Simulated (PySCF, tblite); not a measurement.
# C3H2O: Lewis adducts, part 2 of 3

tblite 0.8.0 and PySCF 2.14.0. Atoms count from 0. The steps go on from the part before.

### 10 Geometry optimisation at PBE0-D3(BJ)/ma-def2-SVP

This step treats C3H3O−, `C#CC[O-]`.

The job: settings as JSON, then the geometry in Å.

```
{"job": {"xc": "PBE0", "basis": "ma-def2-SVP", "d3": "d3bj", "grid": 1, "kind": "geom"}, "charge": -1, "multiplicity": 1}
C      1.238377     0.866237     0.419785
C      0.190280     0.290136     0.299483
C     -1.049111    -0.452442    -0.088786
O     -1.102952    -0.799162    -1.343007
H      2.154461     1.374492     0.548593
H     -1.093764    -1.330665     0.664309
H     -1.908480     0.237726     0.265883
```

Log:

```text
step   0  E = -190.90250768  max force = 0.030989
step   1  E = -190.90450260  max force = 0.007267
step   2  E = -190.90296489  max force = 0.011939
step   3  E = -190.90478350  max force = 0.001778
step   4  E = -190.90490377  max force = 0.002051
step   5  E = -190.90489958  max force = 0.002725
step   6  E = -190.90491837  max force = 0.001219
step   7  E = -190.90492396  max force = 0.000231
optimisation converged
```

Run time: 9 s. Hardware: 1 thread of Intel Xeon 6975P-C, shared host.

Relaxation path: (the energy doesn't fall at every step)

```csv
step,energy from step 0 (eV),largest force component (eV/Å)
0,0.0000,1.5935
1,-0.0543,0.3737
2,-0.0124,0.6139
3,-0.0619,0.0914
4,-0.0652,0.1055
5,-0.0651,0.1401
6,-0.0656,0.0627
7,-0.0658,0.0119
```

Distances of close pairs at the start and the end, largest changes first:

| bond | before (Å) | after (Å) | change (Å) |
| --- | --- | --- | --- |
| C0–C1 | 1.202 | 1.222 | +0.020 |
| C2–O3 | 1.302 | 1.320 | +0.018 |
| C0–H4 | 1.056 | 1.073 | +0.018 |
| C2–H6 | 1.158 | 1.143 | -0.015 |
| C2–H5 | 1.158 | 1.143 | -0.015 |
| C1–C2 | 1.496 | 1.505 | +0.009 |

The next job starts from the end point, and lists it.

```csv
at the end point,value
point group (found at 0.08 Å tolerance),Cs
"rotational constants (GHz, main isotopes)","39.692, 4.693, 4.310"
```

### 11 Harmonic vibrations (C3H3O−): PBE0-D3(BJ)/ma-def2-SVP

The job: settings as JSON, then the geometry in Å.

```
{"job": {"xc": "PBE0", "basis": "ma-def2-SVP", "d3": "d3bj", "grid": 2, "kind": "hessian"}, "charge": -1, "multiplicity": 1}
C      1.212217     0.956252     0.376828
C      0.196046     0.300472     0.199428
C     -1.043961    -0.507460    -0.075796
O     -1.267488    -0.811053    -1.341221
H      2.111311     1.529033     0.501972
H     -0.926705    -1.392087     0.638695
H     -1.857757     0.102082     0.445291
```

Log:

```text
coarse grid: 6208 points
cycle   1  E = -190.6769474363  dE =  4.395e-01  |g| = 9.014e-01  |ddm| = 3.628e+00
cycle   2  E = -185.9413797630  dE =  4.736e+00  |g| = 3.048e+00  |ddm| = 1.478e+03
cycle   3  E = -190.7970752318  dE = -4.856e+00  |g| = 4.796e-01  |ddm| = 1.478e+03
cycle   4  E = -190.8299030225  dE = -3.283e-02  |g| = 4.082e-01  |ddm| = 1.490e+00
cycle   5  E = -190.8617153808  dE = -3.181e-02  |g| = 1.712e-01  |ddm| = 1.778e+00
cycle   6  E = -190.8691639488  dE = -7.449e-03  |g| = 4.031e-02  |ddm| = 5.133e-01
cycle   7  E = -190.8695753013  dE = -4.114e-04  |g| = 4.419e-03  |ddm| = 1.001e-01
cycle   8  E = -190.8695801676  dE = -4.866e-06  |g| = 1.738e-03  |ddm| = 3.377e-02
final grid: 60952 points
cycle   9  E = -190.9049074192  dE = -9.497e-07  |g| = 1.048e-02  |ddm| = 1.262e-01
cycle  10  E = -190.9048584767  dE =  4.894e-05  |g| = 1.894e-02  |ddm| = 1.823e-01
cycle  11  E = -190.9049288569  dE = -7.038e-05  |g| = 1.557e-03  |ddm| = 1.505e-01
cycle  12  E = -190.9049294755  dE = -6.186e-07  |g| = 9.084e-05  |ddm| = 1.192e-02
cycle  13  E = -190.9049294768  dE = -1.297e-09  |g| = 5.753e-05  |ddm| = 3.834e-04
cycle  14  E = -190.9049294775  dE = -7.233e-10  |g| = 2.569e-05  |ddm| = 2.990e-04
cycle  15  E = -190.9049294777  dE = -1.469e-10  |g| = 9.352e-06  |ddm| = 5.529e-05
cycle  16  E = -190.9049294777  dE = -2.592e-11  |g| = 7.565e-07  |ddm| = 7.299e-05
converged SCF energy = -190.9049294777

mode    cm-1
  1     215.0
  2     312.7
  3     555.9
  4     584.0
  5     619.7
  6     825.4
  7     995.4
  8    1232.9
  9    1233.2
 10    1357.6
 11    1424.0
 12    2143.3
 13    2556.9
 14    2627.6
 15    3475.3
ZPE 120.577  H(298)-E 134.696  G(298)-E 51.551 kJ/mol  S 278.87 J/(mol K)
```

It took 36 s on 1 thread of Intel Xeon 6975P-C, shared host; peak memory 1.2 GiB.

Zero-point energy 120.58 kJ/mol (xTB gave 112.82).

### 12 Single point (C3H3O−): wB97X-D3(BJ)/ma-def2-TZVP

Geometry: PBE0-D3(BJ)/ma-def2-SVP.

The job, as its differences from that of step 11:

```diff
@@ -1,2 +1,2 @@
-{"job": {"xc": "PBE0", "basis": "ma-def2-SVP", "d3": "d3bj", "grid": 2, "kind": "hessian"}, "charge": -1, "multiplicity": 1}
+{"job": {"kind": "sp", "xc": "wB97X", "basis": "ma-def2-TZVP", "d3": "d3bj", "grid": 2}, "charge": -1, "multiplicity": 1}
 C      1.212217     0.956252     0.376828
```

Log:

```text
coarse grid: 6208 points
cycle   1  E = -191.2051407984  dE =  4.884e-01  |g| = 9.627e-01  |ddm| = 2.341e+00
cycle   2  E = -189.2794474196  dE =  1.926e+00  |g| = 2.418e+00  |ddm| = 8.688e+03
cycle   3  E = -191.3542200422  dE = -2.075e+00  |g| = 4.155e-01  |ddm| = 8.688e+03
cycle   4  E = -191.3944070465  dE = -4.019e-02  |g| = 2.089e-01  |ddm| = 1.044e+00
cycle   5  E = -191.4033046057  dE = -8.898e-03  |g| = 6.669e-02  |ddm| = 9.985e-01
cycle   6  E = -191.4044750213  dE = -1.170e-03  |g| = 2.362e-02  |ddm| = 3.256e-01
cycle   7  E = -191.4046184991  dE = -1.435e-04  |g| = 3.997e-03  |ddm| = 2.207e-01
cycle   8  E = -191.4046253154  dE = -6.816e-06  |g| = 1.519e-03  |ddm| = 6.877e-02
final grid: 60952 points
cycle   9  E = -191.3994339944  dE = -2.279e-05  |g| = 6.404e-03  |ddm| = 1.261e-01
cycle  10  E = -191.3994298645  dE =  4.130e-06  |g| = 8.131e-03  |ddm| = 5.822e-02
cycle  11  E = -191.3994407132  dE = -1.085e-05  |g| = 2.997e-04  |ddm| = 3.119e-02
cycle  12  E = -191.3994407481  dE = -3.482e-08  |g| = 1.548e-04  |ddm| = 3.520e-03
cycle  13  E = -191.3994407568  dE = -8.740e-09  |g| = 5.915e-05  |ddm| = 1.003e-03
converged SCF energy = -191.3994407568
```

It took 3.7 s on 1 thread of Intel Xeon 6975P-C, shared host; peak memory 0.61 GiB.

### 13 Single point (C₃H₃O−): wB97X-D3(BJ)/ma-def2-TZVP in dichloromethane

Geometry: PBE0-D3(BJ)/ma-def2-SVP.

The job, as its differences from that of step 12:

```diff
@@ -1,2 +1,2 @@
-{"job": {"kind": "sp", "xc": "wB97X", "basis": "ma-def2-TZVP", "d3": "d3bj", "grid": 2}, "charge": -1, "multiplicity": 1}
+{"job": {"kind": "sp", "xc": "wB97X", "basis": "ma-def2-TZVP", "d3": "d3bj", "grid": 2, "solvent": "dichloromethane"}, "charge": -1, "multiplicity": 1}
 C      1.212217     0.956252     0.376828
```

Log:

```text
final grid: 60952 points
cycle   1  E = -191.4961827573  dE = -3.543e-03  |g| = 5.824e-02  |ddm| = 2.420e+00
cycle   2  E = -191.4963331159  dE = -1.504e-04  |g| = 6.364e-02  |ddm| = 4.446e-01
cycle   3  E = -191.4971490890  dE = -8.160e-04  |g| = 6.824e-03  |ddm| = 1.412e-01
cycle   4  E = -191.4971859165  dE = -3.683e-05  |g| = 2.582e-03  |ddm| = 1.270e-01
cycle   5  E = -191.4971892112  dE = -3.295e-06  |g| = 9.623e-04  |ddm| = 2.646e-02
cycle   6  E = -191.4971895863  dE = -3.750e-07  |g| = 4.765e-04  |ddm| = 4.633e-03
cycle   7  E = -191.4971896940  dE = -1.077e-07  |g| = 9.919e-05  |ddm| = 2.616e-03
cycle   8  E = -191.4971897061  dE = -1.209e-08  |g| = 2.474e-05  |ddm| = 1.218e-03
cycle   9  E = -191.4971897070  dE = -9.497e-10  |g| = 1.031e-05  |ddm| = 2.584e-04
converged SCF energy = -191.4971897070
```

It took 2.7 s on 1 thread of Intel Xeon 6975P-C, shared host; peak memory 0.63 GiB.

### 14 Single point (C₃H₂O): wB97X-D3(BJ)/ma-def2-TZVP in dichloromethane

Geometry: PBE0-D3(BJ)/ma-def2-SVP.

The job: settings as JSON, then the geometry in Å.

```
{"job": {"kind": "sp", "xc": "wB97X", "basis": "ma-def2-TZVP", "d3": "d3bj", "grid": 2, "solvent": "dichloromethane"}, "charge": 0, "multiplicity": 1}
C      1.212846     0.897242     0.450195
C      0.258395     0.202616     0.169606
C     -0.877717    -0.646856    -0.121785
O     -1.425409    -0.698158    -1.194193
H      2.059106     1.518299     0.686337
H     -1.221341    -1.269171     0.738431
```

Log:

```text
final grid: 55576 points
cycle   1  E = -190.7876679200  dE = -8.683e-04  |g| = 3.275e-02  |ddm| = 3.443e-01
cycle   2  E = -190.7876659701  dE =  1.950e-06  |g| = 3.772e-02  |ddm| = 8.993e-02
cycle   3  E = -190.7879087649  dE = -2.428e-04  |g| = 3.995e-03  |ddm| = 2.540e-02
cycle   4  E = -190.7879162394  dE = -7.475e-06  |g| = 2.302e-03  |ddm| = 2.150e-02
cycle   5  E = -190.7879178237  dE = -1.584e-06  |g| = 6.052e-04  |ddm| = 4.829e-03
cycle   6  E = -190.7879179833  dE = -1.596e-07  |g| = 2.186e-04  |ddm| = 1.375e-03
cycle   7  E = -190.7879180157  dE = -3.240e-08  |g| = 7.166e-05  |ddm| = 9.765e-04
cycle   8  E = -190.7879180227  dE = -7.031e-09  |g| = 2.329e-05  |ddm| = 4.585e-04
converged SCF energy = -190.7879180227
```

Run time: 2.1 s. Hardware: 1 thread of Intel Xeon 6975P-C, shared host; peak memory 0.59 GiB.

### 15 Optimising the geometry with GFN2-xTB

This step treats C4H5O−, `C#C[C@H](C)[O-]`.

The job: settings as JSON, then the geometry in Å.

```
{"job": {"kind": "relax", "xc": "GFN2-xTB", "basis": "xTB"}, "charge": -1, "multiplicity": 1}
C      1.229100     0.891100     0.444900
C      0.247700     0.211300     0.146600
C     -0.860300    -0.654500    -0.118600
O     -1.427900    -0.683500    -1.214800
H      2.055900     1.514500     0.697700
H     -1.232300    -1.270900     0.729700
C     -0.024000    -1.839400    -0.563900
H      0.999100    -1.774900    -0.090200
H     -0.493900    -2.802700    -0.230700
H      0.077100    -1.863300    -1.654300
```

Log:

```text
step      E/eV     max force
  0    -412.23605   10.970
  1    -413.58213    8.320
  2    -413.58520   11.231
  3    -414.48915    2.511
  4    -414.74178    2.492
  5    -414.84872    1.111
  6    -414.98295    1.006
  7    -415.03792    0.947
  8    -415.06707    0.510
  9    -415.07640    0.253
 10    -415.08256    0.283
 11    -415.08698    0.243
 12    -415.09076    0.194
 13    -415.09487    0.185
 14    -415.10037    0.324
 15    -415.10656    0.372
 16    -415.11228    0.258
 17    -415.11642    0.259
 18    -415.12026    0.269
 19    -415.12612    0.310
 20    -415.13481    0.336
 21    -415.14537    0.290
 22    -415.15513    0.299
 23    -415.16605    0.281
 24    -415.17492    0.294
 25    -415.17789    0.622
 26    -415.18192    0.220
 27    -415.18406    0.094
 28    -415.18611    0.087
 29    -415.18721    0.096
 30    -415.18825    0.131
 31    -415.18929    0.125
 32    -415.19010    0.074
 33    -415.19076    0.079
 34    -415.19140    0.091
 35    -415.19189    0.095
 36    -415.19232    0.098
 37    -415.19280    0.073
 38    -415.19362    0.090
 39    -415.19493    0.117
 40    -415.19653    0.107
 41    -415.19827    0.099
 42    -415.20019    0.116
 43    -415.20252    0.125
 44    -415.20538    0.175
 45    -415.20655    0.137
 46    -415.20700    0.155
 47    -415.20850    0.107
 48    -415.20889    0.061
 49    -415.20934    0.051
 50    -415.20954    0.061
 51    -415.20970    0.040
 52    -415.20977    0.016
 53    -415.20982    0.021
 54    -415.20985    0.029
 55    -415.20987    0.022
 56    -415.20988    0.009
```

Along the way: (not every step is listed)

```csv
step,energy from step 0 (eV),largest force (eV/Å)
0,0.0000,10.9698
1,-1.3461,8.3204
2,-1.3492,11.2312
3,-2.2531,2.5115
4,-2.5057,2.4924
5,-2.6127,1.1106
6,-2.7469,1.0059
7,-2.8019,0.9470
8,-2.8310,0.5101
12,-2.8547,0.1937
16,-2.8762,0.2581
20,-2.8988,0.3365
24,-2.9389,0.2945
28,-2.9501,0.0868
32,-2.9540,0.0744
36,-2.9563,0.0978
40,-2.9605,0.1075
44,-2.9693,0.1752
48,-2.9728,0.0608
51,-2.9737,0.0396
52,-2.9737,0.0158
53,-2.9738,0.0215
54,-2.9738,0.0289
55,-2.9738,0.0223
56,-2.9738,0.0086
```

Close pairs (by a distance rule), those that changed most:

| bond | before (Å) | after (Å) | change (Å) |
| --- | --- | --- | --- |
| C1–C2 | 1.431 | 1.501 | +0.070 |
| C2–O3 | 1.235 | 1.303 | +0.069 |
| C2–C6 | 1.517 | 1.584 | +0.067 |
| C2–H5 | 1.113 | 1.159 | +0.047 |
| C6–H7 | 1.129 | 1.093 | -0.036 |
| C6–H8 | 1.122 | 1.090 | -0.033 |
| C0–C1 | 1.231 | 1.202 | -0.029 |
| C0–H4 | 1.066 | 1.056 | -0.010 |

The next job starts from the end point, and lists it.

### 16 Vibrational analysis with GFN2-xTB

The job: settings as JSON, then the geometry in Å.

```
{"job": {"kind": "ir", "xc": "GFN2-xTB", "basis": "xTB"}, "charge": -1, "multiplicity": 1}
C      1.141848     1.109729     0.359596
C      0.387372     0.184842     0.217476
C     -0.706746    -0.789546    -0.110385
O     -1.594257    -0.296945    -0.928023
H      1.818751     1.908179     0.496912
H     -1.129335    -1.087629     0.927069
C      0.036798    -2.095867    -0.609196
H      0.763419    -2.445575     0.128696
H     -0.698772    -2.879285    -0.791000
H      0.551415    -1.880262    -1.544785
```

Log:

```text
mode    cm-1     km/mol
  1     136.9      9.87
  2     160.0      3.89
  3     207.2      3.94
  4     374.4      8.14
  5     465.7      8.22
  6     513.5      6.11
  7     607.1      9.68
  8     626.4     12.98
  9     752.6     19.08
 10     847.4     54.24
 11     996.6     40.62
 12    1005.5     45.59
 13    1218.1    384.26
 14    1255.1    100.53
 15    1332.3     55.13
 16    1343.5     18.21
 17    1496.6      3.40
 18    1512.9      1.92
 19    2115.3    561.64
 20    2215.4     80.00
 21    2937.8    127.31
 22    2989.5    108.98
 23    3002.3     67.94
 24    3276.0     73.54
ZPE 187.744  H(298)-E 206.154  G(298)-E 111.925 kJ/mol  S 316.04 J/(mol K)
```

The strongest bands and the atoms that carry them (share of the mass-weighted mode):

| cm⁻¹ | km/mol | atoms |
| --- | --- | --- |
| 1218 | 384.3 | C2 53 %, O3 38 % |
| 1255 | 100.5 | H5 71 %, C2 14 % |
| 2115 | 561.6 | H5 92 % |
| 2215 | 80.0 | C1 55 %, C0 33 % |
| 2938 | 127.3 | H7 93 % |
| 2990 | 109.0 | H8 81 %, H9 11 % |
| 3002 | 67.9 | H9 83 %, H8 12 % |
| 3276 | 73.5 | H4 86 %, C0 13 % |

### 17 Geometry optimisation at PBE0-D3(BJ)/ma-def2-SVP

This step treats C4H5O−, `C#C[C@H](C)[O-]`.

The job, as its differences from that of step 16:

```diff
@@ -1,2 +1,2 @@
-{"job": {"kind": "ir", "xc": "GFN2-xTB", "basis": "xTB"}, "charge": -1, "multiplicity": 1}
+{"job": {"xc": "PBE0", "basis": "ma-def2-SVP", "d3": "d3bj", "grid": 1, "kind": "geom"}, "charge": -1, "multiplicity": 1}
 C      1.141848     1.109729     0.359596
```

Log:

```text
step   0  E = -230.14915861  max force = 0.026793
step   1  E = -230.15201651  max force = 0.006229
step   2  E = -230.15215393  max force = 0.001631
step   3  E = -230.15217757  max force = 0.000778
step   4  E = -230.15218211  max force = 0.000163
optimisation converged
```

It took 11 s on 1 thread of Intel Xeon 6975P-C, shared host; peak memory 0.46 GiB.

Step by step:

| step | energy from step 0 (eV) | largest force component (eV/Å) |
| --- | --- | --- |
| 0 | 0.0000 | 1.3778 |
| 1 | -0.0778 | 0.3203 |
| 2 | -0.0815 | 0.0839 |
| 3 | -0.0822 | 0.0400 |
| 4 | -0.0823 | 0.0084 |

Distances of close pairs at the start and the end, largest changes first:

| bond | before (Å) | after (Å) | change (Å) |
| --- | --- | --- | --- |
| C2–C6 | 1.584 | 1.555 | -0.028 |
| C0–C1 | 1.202 | 1.222 | +0.020 |
| C2–O3 | 1.303 | 1.322 | +0.018 |
| C0–H4 | 1.056 | 1.073 | +0.017 |
| C2–H5 | 1.159 | 1.144 | -0.015 |
| C6–H7 | 1.093 | 1.107 | +0.014 |
| C6–H9 | 1.089 | 1.103 | +0.014 |
| C6–H8 | 1.090 | 1.102 | +0.012 |

The final coordinates are the input of the step that follows.

```
                         at the end point                value
  point group (found at 0.08 Å tolerance)                   C1
rotational constants (GHz, main isotopes)  9.194, 3.912, 2.950
```

(Continued in part 3 of 3.)
